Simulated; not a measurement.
**Molecular dynamics of H9NSi2**

Input file:

```yaml
crystal:
  periodic: [false, false, false]
  atoms:
    - { symbol: Si, position_ang: [-0.358992, 0.097551, -0.07865] }
    - { symbol: H, position_ang: [0.103277, -1.13781, 1.292895] }
    - { symbol: H, position_ang: [0.748178, 0.938447, 0.434643] }
    - { symbol: H, position_ang: [-1.104212, 1.059625, -0.980489] }
    - { symbol: H, position_ang: [-0.047123, -1.012292, -1.011874] }
    - { symbol: "N", position_ang: [-1.847118, -0.115442, 1.119288] }
    - { symbol: H, position_ang: [-2.606212, -0.636821, 0.672172] }
    - { symbol: Si, position_ang: [-2.405645, 1.25009, 2.138693] }
    - { symbol: H, position_ang: [-3.551437, 0.789594, 2.960415] }
    - { symbol: H, position_ang: [-1.251931, 1.608548, 2.993742] }
    - { symbol: H, position_ang: [-2.812544, 2.406621, 1.305898] }
    - { symbol: H, position_ang: [-1.006041, -0.848011, 1.560666] }
basis:
  gaussian: { orbitals: "6-31G*" }
hamiltonian:
  xc: b3lyp
  dispersion: d4
md:
  timestep: 0.5
  n_steps: 200
  ensemble: nve
  temperature: 100.0
  initial_velocities: maxwell_boltzmann
  seed: 2181
```

Launched with:

```bash
$ dft run input.yaml --threads 1 --pin off --max-ram 2048MiB --backend cpu --events-out ev --progress --plain --runs-dir out
```

It starts at the highest image of a converged band. Of that band: Neighbouring images differ by up to 1.9 eV, so the band resolves the path poorly. A vibrational analysis at the climbing image gives one clearly imaginary mode, 1455i cm⁻¹: a first-order saddle point.

Output, in part (step lines, the closing report, with atoms numbered from 0):

```
md step     0: t =     0.00 fs  T =   100.0 K  F+E_penalty+E_count = -17390.36041824 eV  E_kin = 0.129260 eV  conserved = -17390.23115824 eV  (23 SCF iters)
md step     1: t =     0.50 fs  T =    98.1 K  F+E_penalty+E_count = -17390.35798085 eV  E_kin = 0.126864 eV  conserved = -17390.23111652 eV  (22 SCF iters)
md step     2: t =     1.00 fs  T =    92.9 K  F+E_penalty+E_count = -17390.35115127 eV  E_kin = 0.120111 eV  conserved = -17390.23103977 eV  (22 SCF iters)
md step     3: t =     1.50 fs  T =    85.2 K  F+E_penalty+E_count = -17390.34107861 eV  E_kin = 0.110134 eV  conserved = -17390.23094474 eV  (22 SCF iters)
md step     4: t =     2.00 fs  T =    76.1 K  F+E_penalty+E_count = -17390.32922284 eV  E_kin = 0.098375 eV  conserved = -17390.23084743 eV  (22 SCF iters)
md step     5: t =     2.50 fs  T =    66.8 K  F+E_penalty+E_count = -17390.31710272 eV  E_kin = 0.086342 eV  conserved = -17390.23076028 eV  (22 SCF iters)
md step     6: t =     3.00 fs  T =    58.3 K  F+E_penalty+E_count = -17390.30609477 eV  E_kin = 0.075404 eV  conserved = -17390.23069104 eV  (22 SCF iters)
md step     7: t =     3.50 fs  T =    51.6 K  F+E_penalty+E_count = -17390.29730362 eV  E_kin = 0.066660 eV  conserved = -17390.23064317 eV  (22 SCF iters)
[... lines left out ...]
Total energy: -17392.03319020 eV, -639.1454309965 hartree
Atom 0 at     0.671043     0.332572    -0.826828 Å, force    -0.878833    -0.251946     0.801561 eV/Å
Atom 1 at     0.762749     0.811458     0.599084 Å, force     0.503997    -0.184532    -0.361324 eV/Å
Atom 2 at     1.850497    -0.303081    -1.461319 Å, force     0.135150     0.065140     0.203131 eV/Å
Atom 3 at     0.190897     1.471869    -1.595603 Å, force     0.002828     0.462195    -0.463571 eV/Å
Atom 4 at    -0.475634    -0.628986    -0.765931 Å, force     0.222063    -0.089217    -0.166107 eV/Å
Atom 5 at    -3.530370    -0.364906     2.351399 Å, force     0.430244    -0.402579     0.919695 eV/Å
Atom 6 at    -3.062756    -1.073378     1.801691 Å, force    -0.121751    -0.329460    -0.521909 eV/Å
Atom 7 at    -2.601468     1.107081     2.298396 Å, force     0.025309     0.099805    -0.966857 eV/Å
Atom 8 at    -3.164171     2.025473     3.302971 Å, force    -0.085722     0.249271     0.050249 eV/Å
Atom 9 at    -1.113168     1.062762     2.468054 Å, force    -0.071820    -0.085479     0.209863 eV/Å
Atom 10 at    -2.818245     1.467556     0.864394 Å, force     0.133644     0.480905     0.186749 eV/Å
Atom 11 at    -3.550949    -0.762930     3.289693 Å, force    -0.295107    -0.014105     0.108520 eV/Å
Dipole moment:     0.269576    -0.221066     0.148951 e Å
```

The steps, from the saved trajectory:

```json
{"time (fs)": "0", "T (K)": "100", "potential energy less start (eV)": "0.000", "conserved less start (meV/atom)": "0.00"}
{"time (fs)": "3", "T (K)": "58", "potential energy less start (eV)": "0.054", "conserved less start (meV/atom)": "0.04"}
{"time (fs)": "6", "T (K)": "55", "potential energy less start (eV)": "0.059", "conserved less start (meV/atom)": "0.04"}
{"time (fs)": "9", "T (K)": "105", "potential energy less start (eV)": "-0.006", "conserved less start (meV/atom)": "0.03"}
{"time (fs)": "12", "T (K)": "203", "potential energy less start (eV)": "-0.132", "conserved less start (meV/atom)": "0.05"}
{"time (fs)": "15", "T (K)": "434", "potential energy less start (eV)": "-0.432", "conserved less start (meV/atom)": "-0.04"}
{"time (fs)": "18", "T (K)": "504", "potential energy less start (eV)": "-0.522", "conserved less start (meV/atom)": "0.00"}
{"time (fs)": "21", "T (K)": "519", "potential energy less start (eV)": "-0.541", "conserved less start (meV/atom)": "0.02"}
{"time (fs)": "24", "T (K)": "610", "potential energy less start (eV)": "-0.660", "conserved less start (meV/atom)": "-0.03"}
{"time (fs)": "27", "T (K)": "594", "potential energy less start (eV)": "-0.639", "conserved less start (meV/atom)": "0.02"}
{"time (fs)": "30", "T (K)": "620", "potential energy less start (eV)": "-0.671", "conserved less start (meV/atom)": "0.02"}
{"time (fs)": "33", "T (K)": "713", "potential energy less start (eV)": "-0.793", "conserved less start (meV/atom)": "-0.02"}
{"time (fs)": "36", "T (K)": "679", "potential energy less start (eV)": "-0.748", "conserved less start (meV/atom)": "0.04"}
{"time (fs)": "39", "T (K)": "788", "potential energy less start (eV)": "-0.890", "conserved less start (meV/atom)": "-0.02"}
{"time (fs)": "42", "T (K)": "884", "potential energy less start (eV)": "-1.014", "conserved less start (meV/atom)": "0.03"}
{"time (fs)": "45", "T (K)": "1015", "potential energy less start (eV)": "-1.182", "conserved less start (meV/atom)": "0.01"}
{"time (fs)": "48", "T (K)": "1206", "potential energy less start (eV)": "-1.429", "conserved less start (meV/atom)": "-0.03"}
{"time (fs)": "51", "T (K)": "1258", "potential energy less start (eV)": "-1.496", "conserved less start (meV/atom)": "0.03"}
{"time (fs)": "54", "T (K)": "1333", "potential energy less start (eV)": "-1.594", "conserved less start (meV/atom)": "-0.05"}
{"time (fs)": "57", "T (K)": "1302", "potential energy less start (eV)": "-1.553", "conserved less start (meV/atom)": "0.01"}
{"time (fs)": "60", "T (K)": "1285", "potential energy less start (eV)": "-1.532", "conserved less start (meV/atom)": "0.04"}
{"time (fs)": "63", "T (K)": "1388", "potential energy less start (eV)": "-1.666", "conserved less start (meV/atom)": "-0.05"}
{"time (fs)": "66", "T (K)": "1371", "potential energy less start (eV)": "-1.643", "conserved less start (meV/atom)": "0.06"}
{"time (fs)": "69", "T (K)": "1475", "potential energy less start (eV)": "-1.778", "conserved less start (meV/atom)": "-0.06"}
{"time (fs)": "72", "T (K)": "1393", "potential energy less start (eV)": "-1.671", "conserved less start (meV/atom)": "0.00"}
{"time (fs)": "75", "T (K)": "1329", "potential energy less start (eV)": "-1.588", "conserved less start (meV/atom)": "0.05"}
{"time (fs)": "78", "T (K)": "1395", "potential energy less start (eV)": "-1.674", "conserved less start (meV/atom)": "-0.05"}
{"time (fs)": "81", "T (K)": "1343", "potential energy less start (eV)": "-1.606", "conserved less start (meV/atom)": "0.04"}
{"time (fs)": "84", "T (K)": "1432", "potential energy less start (eV)": "-1.723", "conserved less start (meV/atom)": "-0.02"}
{"time (fs)": "87", "T (K)": "1445", "potential energy less start (eV)": "-1.738", "conserved less start (meV/atom)": "-0.01"}
{"time (fs)": "90", "T (K)": "1412", "potential energy less start (eV)": "-1.695", "conserved less start (meV/atom)": "0.01"}
{"time (fs)": "93", "T (K)": "1386", "potential energy less start (eV)": "-1.663", "conserved less start (meV/atom)": "-0.03"}
{"time (fs)": "96", "T (K)": "1281", "potential energy less start (eV)": "-1.526", "conserved less start (meV/atom)": "0.06"}
{"time (fs)": "99", "T (K)": "1372", "potential energy less start (eV)": "-1.645", "conserved less start (meV/atom)": "-0.04"}
```

All steps were run. The conserved energy stayed within 0.071 meV per atom of its start (net change -0.053 meV per atom), so the integration is sound. The kinetic energy rose, since the run started high on the potential surface and went downhill. It ends in pieces (H4Si + H5NSi), so much of that is their flight and rotation, not heat. A run of 0.1 ps of so small a system gives no equilibrium averages. The orbitals stay closed-shell, which can raise the energy where a bond breaks towards radicals; this wasn't checked here.

Between its relaxed ends the band would form Si1–N6, H2–H12 and break Si1–H2, N6–H12. These pairs go: Si1–N6 1.92 → 5.31 Å, H2–H12 1.18 → 5.32 Å, Si1–H2 1.90 → 1.51 Å, N6–H12 1.20 → 1.02 Å. In the last frame they stand as before the step (other bonds may differ from the relaxed reactants and products). It ends as H4Si + H5NSi. Pairs count as bonded within 1.25 times the sum of covalent radii (0.12 Å more for H–H).

Last frame:

```xyz
12
Properties=species:S:1:pos:R:3
Si 0.671 0.333 -0.827
H 0.763 0.811 0.599
H 1.851 -0.303 -1.461
H 0.191 1.472 -1.596
H -0.476 -0.629 -0.766
N -3.530 -0.365 2.351
H -3.063 -1.073 1.802
Si -2.602 1.107 2.298
H -3.164 2.026 3.303
H -1.113 1.063 2.468
H -2.818 1.468 0.864
H -3.551 -0.763 3.290
```

Time of the run: 5.8 min on 1 thread of Intel(R) Xeon(R) 6975P-C (Granite Rapids), on a shared host, peak memory 0.16 GiB.
